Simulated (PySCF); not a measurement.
C₄H₁₀S.
SMILES with atom numbers: `[CH3:1][CH2:2][CH2:3][CH2:4][SH:5]` (hydrogens: H6, H7, H8 on C1; H9, H10 on C2; H11, H12 on C3; H13, H14 on C4; H15 on S5)

Computed geometry: GFN2-xTB, gas phase.

Question: What internal coordinates does the optimisation give?

Answer: 
```
               bond  length (Å)
              C1–C2       1.524
              C2–C3       1.528
              C3–C4       1.520
              C4–S5       1.827
C1–H6, C1–H7, C1–H8       1.088
      C2–H9, C2–H10       1.093
     C3–H11, C3–H12       1.093
     C4–H13, C4–H14       1.090
             S5–H15       1.332
```

Bonds in one row agree within 0.01 Å and their mean is given. A selection of angles:
```
     angle  degrees
  C2–C1–H6    110.5
  H6–C1–H7    108.4
  C1–C2–C3    111.5
  C1–C2–H9    109.5
  C3–C2–H9    109.3
 H9–C2–H10    107.6
  C2–C3–C4    111.4
 C2–C3–H11    109.3
 C4–C3–H11    109.5
H11–C3–H12    107.7
  C3–C4–S5    112.3
 C3–C4–H13    111.7
 S5–C4–H13    107.8
 S5–C4–H14    104.7
H13–C4–H14    108.9
 C4–S5–H15     96.0
```

Torsions: C1–C2–C3–C4 -179° (antiperiplanar); C2–C3–C4–S5 -179° (antiperiplanar); H15–S5–C4–C3 -61° (synclinal). The mirror-image conformer, all signs reversed, is as good.

The 5 heavy atoms lie in one plane (0.005 Å rms).

Whether it is a minimum is left open (no frequencies). One conformer, not necessarily the lowest (C1–C2–C3–C4 -179°, C2–C3–C4–S5 -179°, C3–C4–S5–H -61°).

Run time: the PBE0/pcSseg-1 NMR shielding run behind this (15 atoms in its input) took 14 s of wall time on one thread (processor not recorded).
